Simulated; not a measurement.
The input, for the program:

```yaml
crystal:
  periodic: [false, false, false]
  atoms:
    - {symbol: Be, position_ang: [0.000000, 0.000000, 0.332467]}
    - {symbol: Na, position_ang: [0.000000, 0.000000, -2.344933]}
    - {symbol: H, position_ang: [0.000000, 0.000000, 2.012467]}
basis:
  gaussian: {orbitals: "6-31G*"}
correlation: {method: fic_mrcisd_q_relaxed, electrons: outside_noble_gas, active_space: {window: {electrons: 4, orbitals: 7}}}
```

```sh
$ dft run in.yaml --threads 1 --pin off --events-out ev --progress --plain --max-ram 2393MiB
```

The program prints:

```
330 factors; integrals over basis functions are off by at most 1.0e-3 eV
mean field evaluation 1: about -4815.4480 eV, gradient 7.9e0 eV
mean field evaluation 2: about -4815.4517 eV, gradient 7.9e0 eV
mean field evaluation 4: about -4816.1317 eV, gradient 5.7e-1 eV
mean field evaluation 8: about -4816.1358 eV, gradient 3.6e-4 eV
mean field -4816.13583005 eV, -176.9897272603 hartree, gradient 2.8e-6 eV, S^2 0.000000; 0 other end points of the search recorded, 0 dependent functions left out
reference -4816.13583005 eV, -176.9897272603 hartree; 8, 8 occupied and 28, 28 virtual orbitals, 330 factors
state -4817.55280387 eV, -177.0418000876 hartree
contracted CI cycle   1: correlation 0.00000000 eV, 0.0000000000 hartree, residual 3.08e0 eV
contracted CI cycle   2: correlation -0.24208892 eV, -0.0088966038 hartree, residual 1.04e0 eV
contracted CI cycle   3: correlation -0.27190336 eV, -0.0099922640 hartree, residual 5.32e-1 eV
contracted CI cycle   4: correlation -0.27908758 eV, -0.0102562792 hartree, residual 2.85e-1 eV
contracted CI cycle   5: correlation -0.28138644 eV, -0.0103407610 hartree, residual 1.49e-1 eV
contracted CI cycle   6: correlation -0.28193391 eV, -0.0103608802 hartree, residual 8.04e-2 eV
contracted CI cycle   7: correlation -0.28209037 eV, -0.0103666298 hartree, residual 3.67e-2 eV
contracted CI cycle   8: correlation -0.28212658 eV, -0.0103679605 hartree, residual 1.63e-2 eV
contracted CI cycle   9: correlation -0.28213321 eV, -0.0103682043 hartree, residual 7.58e-3 eV
contracted CI cycle  10: correlation -0.28213479 eV, -0.0103682623 hartree, residual 3.73e-3 eV
contracted CI cycle  11: correlation -0.28213519 eV, -0.0103682772 hartree, residual 1.99e-3 eV
contracted CI cycle  12: correlation -0.28213530 eV, -0.0103682812 hartree, residual 1.14e-3 eV
contracted CI cycle  13: correlation -0.28213534 eV, -0.0103682825 hartree, residual 6.37e-4 eV
state -4817.55280387 eV, -177.0418000876 hartree; corrected -4817.83828703 eV, -177.0522914001 hartree
Total energy: -4817.83828703 eV, -177.0522914001 hartree
```

Ran on 1 thread of Intel Xeon, shared host: 1.5 s wall, 0.14 GiB peak host memory.
